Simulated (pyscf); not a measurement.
Thermochemistry of product channels of H₃C–Ga(F)–F (SMILES [CH3][Ga]([F])[F]) on the singlet surface, in kcal/mol, from CCSD(T)/def2-TZVPP + ΔMP2(QZVPP) energies (ideal gas, 1 atm, RRHO with modes under 100 cm⁻¹ raised to 100, one conformer, R ln 2 for chiral ones without a mode under 150 cm⁻¹). Structures and frequencies: ωB97X-D3(BJ)/def2-SVP in PySCF. MP2 and CC: frozen core, UHF for open shells. ΔMP2 is the change of the MP2 total energy from the triple- to the quadruple-zeta basis.

| products | ΔE | ΔH(298 K) | ΔG(600 K) | ΔG(1200 K) |
|---|---|---|---|---|
| F–CH₂–GaH–F (SMILES F[CH2][GaH][F]) | ___ | +50.4 | +51.2 | ___ |
| H₃C–F (SMILES CF) + F–Ga (SMILES [F][Ga]) [singlet] | +40.8 | +41.4 | +24.2 | +9.1 |

Q: Some entries are withheld; supply them.

A: 
- F–CH₂–GaH–F (SMILES F[CH2][GaH][F]), ΔE: +51.9
- F–CH₂–GaH–F (SMILES F[CH2][GaH][F]), ΔG(1200 K): +52.0

These are energies of the channels, which say nothing of barriers. The CCSD(T) − MP2 part came from the unnamed code, without density fitting, on the same reference. The frozen core leaves the outer d or s,p core shells of the metals and heavy elements correlated in the MP2 and CC values, and def2-TZVPP describes them poorly, which can shift differences by a few kcal/mol. Elements up to Kr have no core potential and no relativistic terms here.
